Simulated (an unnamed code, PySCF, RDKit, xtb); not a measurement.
# SiH2S: from the formula to a structure

Given the formula SiH2S and nothing else, which arrangement of the atoms is the most stable in the gas at 298.15 K, and what are its properties?

The funnel: GFN2-xTB relaxations, single points with a density functional, relaxations at r2SCAN-D4/def2-SVP, harmonic vibrations, and a last energy at a higher level. All values are calculated.

4 further runs of the same task are left out: 4 set aside as unsound or not needed.

### 1 Possible bonding patterns

A program enumerates the bonding patterns with one Lewis structure each (two rings at most, one unusual centre or charged pair), with their diastereomers. O–O, O–halogen and N–halogen bonds and N–N–N chains are not drawn. That gives 2 candidates.

```
label      SMILES     spin
 c323    [SiH2]=S  singlet
 c702  [SiH]#[SH]  singlet
```

Candidates are built by distance geometry, with a force field where one applies, in up to four conformers (letters a to d). 16 starts with atoms placed at random are added, to find patterns that the rules miss.

### 2 Search with GFN2-xTB

All 18 starts are relaxed the same way. One of them, c348 (atoms placed at random), in full:

Contents of start.xyz:

```xyz
4
c348
S      0.177890     0.438680     0.376110
Si    -0.502750    -0.992340    -0.563510
H     -0.373730     0.844010    -0.896950
H     -1.151210    -0.145450     0.134790
```

Run with:

```sh
$ xtb start.xyz --gfn 2 --opt
```

What it wrote (excerpt; [...] marks lines left out):

```text
* xtb version 6.7.1
[...]
          :  # basis functions                  22          :
[...]
          :  # electrons                        12          :
[...]
          :  Hamiltonian                  GFN2-xTB          :
[...]
          :  net charge                          0          :
          :  unpaired electrons                  0          :
[...]
   *** convergence criteria satisfied after 13 iterations ***
[...]
   *** GEOMETRY OPTIMIZATION CONVERGED AFTER 25 ITERATIONS ***
[...]
   *** convergence criteria satisfied after 3 iterations ***
[...]
         ::                     SUMMARY                     ::
         :::::::::::::::::::::::::::::::::::::::::::::::::::::
         :: total energy              -5.958415619077 Eh    ::
         :: gradient norm              0.000304253451 Eh/a0 ::
         :: HOMO-LUMO gap              2.417187847674 eV    ::
         ::.................................................::
         :: SCC energy                -5.982820819210 Eh    ::
         :: -> isotropic ES            0.010662623716 Eh    ::
         :: -> anisotropic ES         -0.001394886755 Eh    ::
         :: -> anisotropic XC         -0.005720947354 Eh    ::
         :: -> dispersion             -0.001893949672 Eh    ::
         :: repulsion energy           0.024405200133 Eh    ::
         :: add. restraining           0.000000000000 Eh    ::
         :: total charge               0.000000000000 e     ::
         :::::::::::::::::::::::::::::::::::::::::::::::::::::
[...]
         6        2.0000           -0.3522408              -9.5850 (HOMO)
         7                         -0.2634108              -7.1678 (LUMO)
[...]
     #   Z          covCN         q      C6AA      α(0)
     1  16 S        1.795    -0.455   161.359    21.381
     2  14 Si       1.785     0.385   185.006    28.906
     3   1 H        0.923     0.160     1.329     1.803
     4   1 H        0.913    -0.089     5.200     3.567
[...]
     #   Z sym  total        # sym  WBO       # sym  WBO       # sym  WBO
 ---------------------------------------------------------------------------
     1  16 S    2.122 --     2 Si   1.137     3 H    0.952
     2  14 Si   2.117 --     1 S    1.137     4 H    0.958
     3   1 H    0.975 --     1 S    0.952
     4   1 H    0.992 --     2 Si   0.958
 ---------------------------------------------------------------------------
[...]
molecular dipole:
                 x           y           z       tot (Debye)
 q only:       -0.730      -0.841       0.068
   full:       -1.063      -0.275      -0.100       2.802
molecular quadrupole (traceless):
[...]
          | TOTAL ENERGY               -5.958415619077 Eh   |
          | GRADIENT NORM               0.000304253451 Eh/α |
          | HOMO-LUMO GAP               2.417187847674 eV   |
           -------------------------------------------------
[...]
```

### 3 What the search left

18 of the 18 relaxations converged; 13 ended on a minimum already found. 5 distinct structures remain:

```
label             start  SMILES after     spin  energy (kcal/mol)        note
c323a  drawn and random      [SiH2]=S  singlet                0.0            
 c504            random   [SiH][SH] ‡  singlet               34.9            
 c469  random and drawn   [SiH][SH] ‡  singlet               36.7            
 c567            random  [SH2].[Si] ‡  singlet              101.2  fell apart
 c378            random  [SH2].[Si] ‡  singlet              102.0  fell apart
```

‡ marks the bonded skeleton alone, with all bonds drawn single: no Lewis structure was assigned that passes a check against the bond lengths.

### 4 Second filter: single points

A choice of the minima (the low ones first, few conformers of a pattern, up to a cap) and the lowest that fell apart get a single point at r2SCAN-D4/def2-SVP on the tight-binding geometry, and one at HF/STO-3G for comparison. The lowest singlets are also tried as triplets at the same geometry (label ending in t). The first, c323a:

Contents of input.yaml:

```yaml
crystal:
  periodic: [false, false, false]
  atoms:
    - {symbol: S, position_ang: [-1.344254, 0.923177, 4.149505]}
    - {symbol: Si, position_ang: [-2.039595, -0.915820, 3.928480]}
    - {symbol: H, position_ang: [-1.976542, -1.968751, 4.929959]}
    - {symbol: H, position_ang: [-2.695817, -1.433474, 2.738067]}
basis:
  gaussian: {orbitals: def2-SVP}
scf: {lower_state_search: "off"}
hamiltonian: {xc: r2scan, dispersion: d4}
```

Run with:

```sh
$ dft run input.yaml --threads 1 --pin off --max-ram 2610MiB --events-out events.jsonl --progress --plain --runs-dir runs
```

What it wrote:

```text
Warning: RAYON_NUM_THREADS=1 ignored (pool sized by the plan → 1); use --threads N
Functional definition: r2SCAN
  name "r2SCAN"
  parameter k0 = 0.174
  parameter k1 = 0.065
  parameter a1 = 4.9479
  exchange = r2scan_x(k0 = k0, k1 = k1, a1 = a1)
  correlation = r2scan_c
these checks for a lower state are left out or cut short: stability, starts, cluster_reference, orbital_swaps, neighbouring_geometries, increment
517 factors; their error is unknown
mean field evaluation 1: about -18737.1487 eV, gradient 1.6e1 eV
mean field evaluation 2: about -18733.0315 eV, gradient 3.7e1 eV
mean field evaluation 4: about -18738.0471 eV, gradient 1.5e0 eV
mean field evaluation 8: about -18738.0025 eV, gradient 5.9e-2 eV
mean field -18738.00251498 eV, -688.6088913513 hartree, gradient 5.1e-6 eV, S^2 0.000000; 0 other end points of the search recorded, 0 dependent functions left out
reference -18738.00252179 eV, -688.6088916013 hartree; 16, 16 occupied and 30, 30 virtual orbitals, 517 factors
Total energy: -18738.01752443 eV, -688.6094429382 hartree
Checks for a lower state left out: stability, starts, cluster_reference, orbital_swaps, neighbouring_geometries, increment
```

It took 1.3 s on 1 thread of Intel Xeon at 2.50GHz (Skylake/Cascade Lake), shared host.

Relative energies in kcal/mol, each column from its lowest structure that stays in one piece:

```
 label        SMILES     spin  GFN2-xTB  HF/STO-3G  r2SCAN-D4/def2-SVP
 c323a      [SiH2]=S  singlet       0.0        9.5                 0.0
  c504   [SiH][SH] ‡  singlet      34.9        0.0                12.5
  c469   [SiH][SH] ‡  singlet      36.7        3.0                15.3
 c504t   [SiH][SH] ‡  triplet         –          –                50.1
c323at      [SiH2]=S  triplet         –          –                58.0
  c567  [SH2].[Si] ‡  singlet     101.2      122.9               101.9
```

‡ marks the bonded skeleton alone, with all bonds drawn single: no Lewis structure was assigned that passes a check against the bond lengths.

### 5 Third filter: density-functional geometries

3 candidates are relaxed at r2SCAN-D4/def2-SVP (chosen among the lowest in one piece). The first, c323a:

input.yaml: that of step 4 with these lines changed.

```diff
@@ -8,4 +8,10 @@
 basis:
-  gaussian: {orbitals: def2-SVP}
-scf: {lower_state_search: "off"}
-hamiltonian: {xc: r2scan, dispersion: d4}
+  gaussian:
+    orbitals: def2-SVP
+hamiltonian:
+  xc: {name: r2SCAN}
+  dispersion: d4
+scf:
+  lower_state_search: "off"
+relax:
+  f_tol: 0.003
```

Run with:

```sh
$ dft run input.yaml --threads 1 --pin off --max-ram 2610MiB --events-out events.jsonl --progress --plain --runs-dir runs
```

What it wrote (excerpt; [...] marks lines left out):

```text
Warning: RAYON_NUM_THREADS=1 ignored (pool sized by the plan → 1); use --threads N
[...]
[... 2 set-up lines as earlier in the session ...]
[...]
517 factors; their error is unknown
[...]
mean field -18738.00251497 eV, -688.6088913507 hartree, gradient 9.2e-6 eV, S^2 0.000000; 0 other end points of the search recorded, 0 dependent functions left out
[...]
reference -18738.00252177 eV, -688.6088916008 hartree; 16, 16 occupied and 30, 30 virtual orbitals, 517 factors
relax step   1: F+E_penalty+E_count = -18738.01751761 eV  Δ(F+E_penalty+E_count) = +0.000e0 eV  max|allowed force component| = 1.334e0 eV/Å  Δτ_max = 0.0000 Å  (12 SCF iters, accepted)
[...]
relax step   3: F+E_penalty+E_count = -18738.05514796 eV  Δ(F+E_penalty+E_count) = -3.805e-3 eV  max|allowed force component| = 1.002e-2 eV/Å  Δτ_max = 0.0138 Å  (19 SCF iters, accepted)
[...]
relax step   4: F+E_penalty+E_count = -18738.05515720 eV  Δ(F+E_penalty+E_count) = -9.236e-6 eV  max|allowed force component| = 1.959e-4 eV/Å  Δτ_max = 0.0008 Å  (12 SCF iters, accepted)
Total energy: -18738.05516404 eV, -688.6108261684 hartree
Atom 0 at    -1.348579     0.911911     4.148139 Å, force     0.000098     0.000196     0.000015 eV/Å
Atom 1 at    -2.035044    -0.904286     3.929819 Å, force    -0.000112    -0.000084     0.000016 eV/Å
Atom 2 at    -1.965046    -1.977563     4.965381 Å, force    -0.000032    -0.000028    -0.000133 eV/Å
Atom 3 at    -2.707539    -1.424930     2.702672 Å, force     0.000045    -0.000084     0.000102 eV/Å
Dipole moment:    -0.187656    -0.496496    -0.059683 e Å
Checks for a lower state left out: stability, starts, cluster_reference, orbital_swaps, neighbouring_geometries, increment
```

Wall time 6.3 s (1 thread of Intel Xeon at 2.50GHz (Skylake/Cascade Lake), shared host).

Energy change by step (eV): 0.0000, -0.0338, -0.0376, -0.0376.

After the run. Bond lengths: S1–Si2 1.954 Å, Si2–H3 1.493 Å, Si2–H4 1.493 Å. Angles: S1–Si2–H3 125.0°, S1–Si2–H4 125.0°, H3–Si2–H4 109.9°.

### 6 The relaxed candidates

```
label     spin  r2SCAN-D4/def2-SVP (kcal/mol)  r2SCAN-D4/def2-SVP, relaxed (kcal/mol)   time
c323a  singlet                            0.0                                     0.0  6.3 s
 c504  singlet                           12.5                                    12.2  9.6 s
 c469  singlet                           15.3                                    15.3  9.9 s
```

c323a: Bond lengths: S1–Si2 1.954 Å, Si2–H3 1.493 Å, Si2–H4 1.493 Å. Angles: S1–Si2–H3 125.0°, S1–Si2–H4 125.0°, H3–Si2–H4 109.9°.

c504: Bond lengths: S1–Si2 2.135 Å, Si2–H3 1.531 Å, S1–H4 1.356 Å. Angles: S1–Si2–H3 89.2°, Si2–S1–H4 97.7°.

c469: Bond lengths: S1–Si2 2.147 Å, S1–H3 1.355 Å, Si2–H4 1.533 Å. Angles: S1–Si2–H4 94.4°, Si2–S1–H3 102.4°.

### 7 Are they minima? Harmonic frequencies

The lowest few in one piece go on as finalists. Harmonic vibrations at r2SCAN-D4/def2-SVP test each finalist and give the zero-point energy and the thermal terms. The first, c323a:

Contents of input.yaml:

```yaml
crystal:
  periodic: [false, false, false]
  atoms:
    - {symbol: S, position_ang: [-1.348579, 0.911911, 4.148139]}
    - {symbol: Si, position_ang: [-2.035044, -0.904286, 3.929819]}
    - {symbol: H, position_ang: [-1.965046, -1.977563, 4.965381]}
    - {symbol: H, position_ang: [-2.707539, -1.424930, 2.702672]}
basis:
  gaussian: {orbitals: def2-SVP}
hamiltonian: {xc: r2scan, dispersion: d4}
scf: {lower_state_search: "off"}
phonons: {}
```

Run with:

```sh
$ dft run input.yaml --threads 1 --pin off --max-ram 2610MiB --events-out events.jsonl --progress --plain --runs-dir runs
```

What it wrote (excerpt; [...] marks lines left out):

```text
Warning: RAYON_NUM_THREADS=1 ignored (pool sized by the plan → 1); use --threads N
[... 2 set-up lines as earlier in the session ...]
[...]
517 factors; their error is unknown
[...]
mean field -18738.04014923 eV, -688.6102743844 hartree, gradient 9.5e-6 eV, S^2 0.000000; 0 other end points of the search recorded, 0 dependent functions left out
[...]
reference -18738.04015607 eV, -688.6102746358 hartree; 16, 16 occupied and 30, 30 virtual orbitals, 517 factors
[...]
517 factors; their error is unknown
[...]
mean field -18738.04013992 eV, -688.6102740423 hartree, gradient 1.7e-6 eV, S^2 0.000000; 0 other end points of the search recorded, 0 dependent functions left out
[...]
reference -18738.04014676 eV, -688.6102742937 hartree; 16, 16 occupied and 30, 30 virtual orbitals, 517 factors
[...]
517 factors; their error is unknown
[...]
517 factors; their error is unknown
mean field -18738.04011912 eV, -688.6102732777 hartree, gradient 9.0e-7 eV, S^2 0.000000; 0 other end points of the search recorded, 0 dependent functions left out
[...]
reference -18738.04012595 eV, -688.6102735291 hartree; 16, 16 occupied and 30, 30 virtual orbitals, 517 factors
Total energy: -18738.05516404 eV, -688.6108261684 hartree
Atom 0 at    -1.348579     0.911911     4.148139 Å, force     0.000091     0.000172     0.000012 eV/Å
Atom 1 at    -2.035044    -0.904286     3.929819 Å, force    -0.000106    -0.000060     0.000020 eV/Å
Atom 2 at    -1.965046    -1.977563     4.965381 Å, force    -0.000031    -0.000027    -0.000135 eV/Å
Atom 3 at    -2.707539    -1.424930     2.702672 Å, force     0.000047    -0.000085     0.000103 eV/Å
Dipole moment:    -0.187656    -0.496497    -0.059684 e Å
Vibrations: 624.27 631.17 731.17 1012.03 2211.42 2222.12 cm⁻¹, zero-point energy 0.460737 eV
Checks for a lower state left out: stability, starts, cluster_reference, orbital_swaps, neighbouring_geometries, increment
```

Run time: 20 s. Hardware: 1 thread of Intel Xeon at 2.50GHz (Skylake/Cascade Lake), shared host.

### 8 Thermal terms of the finalists

At 298.15 K and 1 atm, ideal gas, rigid rotor and harmonic oscillator:

```
label       SMILES     spin  point group  lowest mode (cm⁻¹)  zero-point (kcal/mol)  G − E (kcal/mol)
c323a     [SiH2]=S  singlet          C2v                 624                   10.6              -4.4
 c504  [SiH][SH] ‡  singlet           Cs                 515                   10.6              -4.9
 c469  [SiH][SH] ‡  singlet           Cs                 501                   10.4              -5.2
```

‡ marks the bonded skeleton alone, with all bonds drawn single: no Lewis structure was assigned that passes a check against the bond lengths.

### 9 Energies at the top level

Single points at CCSD(T)/def2-TZVPP on the refined geometries decide the order.

c323a, CCSD(T)/def2-TZVPP:

input.yaml: that of step 7 with these lines changed.

```diff
@@ -8,5 +8,3 @@
 basis:
-  gaussian: {orbitals: def2-SVP}
-hamiltonian: {xc: r2scan, dispersion: d4}
-scf: {lower_state_search: "off"}
-phonons: {}
+  gaussian: {orbitals: def2-TZVPP}
+correlation: {method: ccsd_t, frozen_orbitals: {H: 0, S: 5, Si: 5}}
```

Run with:

```sh
$ dft run input.yaml --threads 1 --pin off --max-ram 2610MiB --events-out events.jsonl --progress --plain --runs-dir runs
```

What it wrote (excerpt; [...] marks lines left out):

```text
Warning: RAYON_NUM_THREADS=1 ignored (pool sized by the plan → 1); use --threads N
Functional definition: HF
  name "HF"
[...]
635 factors; integrals over basis functions are off by at most 7.9e-4 eV
[...]
mean field -18711.89172248 eV, -687.6493374255 hartree, gradient 1.6e-6 eV, S^2 0.000000; 0 other end points of the search recorded, 0 dependent functions left out
10 core orbitals not correlated: weight in the atoms' cores, before any rotation towards them, 1.000 or more for the frozen orbitals, at most 0.000 for the correlated occupied ones
reference -18711.89172248 eV, -687.6493374255 hartree; 6, 6 occupied and 96, 96 virtual orbitals, 635 factors
second order -7.81383418 eV of doubles, -0.00000000 eV of singles
cycle   1  -8.31012950 eV  change   -5.0e-1 eV  update   8.0e-2
[...]
cycle  10  -8.63209288 eV  change    4.5e-6 eV  update   6.0e-6
perturbative correction -0.43465239 eV, -0.0159731805 hartree
Total energy: -18720.95846774 eV, -687.9825341682 hartree
```

Run time: 6.3 s. Hardware: 1 thread of Intel Xeon at 2.50GHz (Skylake/Cascade Lake), shared host.

### 10 c504 at CCSD(T)/def2-TZVPP

Contents of input.yaml:

```yaml
crystal:
  periodic: [false, false, false]
  atoms:
    - symbol: S
      position_ang: [-0.698896, -0.097820, -1.558512]
    - symbol: Si
      position_ang: [0.841179, -0.357411, -0.103035]
    - symbol: H
      position_ang: [1.366926, -1.551086, -0.905557]
    - symbol: H
      position_ang: [-1.306217, 0.974087, -0.992525]
basis:
  gaussian:
    orbitals: def2-TZVPP
total_charge: 0
correlation:
  method: ccsd_t
  frozen_orbitals: {H: 0, S: 5, Si: 5}
```

Run with:

```sh
$ dft run input.yaml --threads 1 --pin off --max-ram 2610MiB --events-out events.jsonl --progress --plain --runs-dir runs
```

What it wrote (excerpt; [...] marks lines left out):

```text
Warning: RAYON_NUM_THREADS=1 ignored (pool sized by the plan → 1); use --threads N
[... 2 set-up lines as earlier in the session ...]
[...]
637 factors; integrals over basis functions are off by at most 6.3e-4 eV
[...]
mean field -18711.38243556 eV, -687.6306214764 hartree, gradient 1.4e-6 eV, S^2 0.000000; 0 other end points of the search recorded, 0 dependent functions left out; unrestricted orbitals would lower it
10 core orbitals not correlated: weight in the atoms' cores, before any rotation towards them, 1.000 or more for the frozen orbitals, at most 0.000 for the correlated occupied ones
reference -18711.38243556 eV, -687.6306214764 hartree; 6, 6 occupied and 96, 96 virtual orbitals, 637 factors
second order -7.70759877 eV of doubles, -0.00000000 eV of singles
cycle   1  -8.35559129 eV  change   -6.5e-1 eV  update   8.0e-2
[...]
cycle  10  -8.69476019 eV  change    6.6e-6 eV  update   1.1e-5
perturbative correction -0.40802116 eV, -0.0149945010 hartree
Total energy: -18720.48521691 eV, -687.9651425207 hartree
```

It took 7.8 s on 1 thread of Intel Xeon at 2.50GHz (Skylake/Cascade Lake), shared host.

For c504, c469 the log finds that unrestricted Hartree-Fock orbitals lie lower, a sign to watch the closed-shell reference there.

### 11 Putting it together

Energies in kcal/mol from c323a; G adds the thermal terms to the CCSD(T)/def2-TZVPP energy. The columns left of the relaxed level are at the tight-binding geometries.

```
label       SMILES     spin  GFN2-xTB  HF/STO-3G  r2SCAN-D4/def2-SVP  r2SCAN-D4/def2-SVP, relaxed  HF/def2-TZVPP  MP2/def2-TZVPP  CCSD(T)/def2-TZVPP     G  share at equilibrium     T1
c323a     [SiH2]=S  singlet       0.0        0.0                 0.0                          0.0            0.0             0.0                 0.0   0.0               100.0 %  0.018
 c504  [SiH][SH] ‡  singlet      34.9       -9.5                12.5                         12.2           11.7            14.2                10.9  10.3               < 0.1 %  0.017
 c469  [SiH][SH] ‡  singlet      36.7       -6.5                15.3                         15.3           14.1            17.0                13.5  12.6               < 0.1 %  0.017
```

‡ marks the bonded skeleton alone, with all bonds drawn single: no Lewis structure was assigned that passes a check against the bond lengths.

Lowest found: c323a, `[SiH2]=S`, a singlet of point group C2v. Bond lengths: S1–Si2 1.954 Å, Si2–H3 1.493 Å, Si2–H4 1.493 Å. Angles: S1–Si2–H3 125.0°, S1–Si2–H4 125.0°, H3–Si2–H4 109.9°.

```xyz
4

S    -1.3486    0.9119    4.1481
Si   -2.0350   -0.9043    3.9298
H    -1.9650   -1.9776    4.9654
H    -2.7075   -1.4249    2.7027
```

### 12 Density, orbitals and dipole (PBE0/def2-TZVPD)

Contents of input.yaml:

```yaml
crystal:
  periodic: [false, false, false]
  atoms:
    - {symbol: S, position_ang: [-1.348579, 0.911911, 4.148139]}
    - {symbol: Si, position_ang: [-2.035044, -0.904286, 3.929819]}
    - {symbol: H, position_ang: [-1.965046, -1.977563, 4.965381]}
    - {symbol: H, position_ang: [-2.707539, -1.424930, 2.702672]}
basis:
  gaussian:
    orbitals: def2-TZVPD
hamiltonian:
  xc: {name: PBE0}
output: {forces: true, orbitals: {seedname: orbitals}}
```

Run with:

```sh
$ dft run input.yaml --threads 1 --pin off --max-ram 2610MiB --events-out events.jsonl --progress --plain --runs-dir runs
```

What it wrote (excerpt; [...] marks lines left out):

```text
Warning: RAYON_NUM_THREADS=1 ignored (pool sized by the plan → 1); use --threads N
Functional definition: PBE0
  name "PBE0"
[...]
713 factors; their error is unknown
[...]
mean field -18738.86249502 eV, -688.6404950349 hartree, gradient 1.5e-5 eV, S^2 0.000000; 0 other end points of the search recorded, 0 dependent functions left out
[...]
reference -18738.86253051 eV, -688.6404963389 hartree; 16, 16 occupied and 91, 91 virtual orbitals, 713 factors
Total energy: -18738.86253051 eV, -688.6404963389 hartree
Atom 0 at    -1.348579     0.911911     4.148139 Å, force    -0.163712    -0.433205    -0.052083 eV/Å
Atom 1 at    -2.035044    -0.904286     3.929819 Å, force     0.098777     0.261571     0.031472 eV/Å
Atom 2 at    -1.965046    -1.977563     4.965381 Å, force    -0.001125     0.110820    -0.092066 eV/Å
Atom 3 at    -2.707539    -1.424930     2.702672 Å, force     0.066060     0.060814     0.112677 eV/Å
Dipole moment:    -0.202986    -0.537053    -0.064559 e Å
```

Wall time 4.5 s (1 thread of Intel Xeon at 2.50GHz (Skylake/Cascade Lake), shared host).

(Part 1 of 2 ends here.)
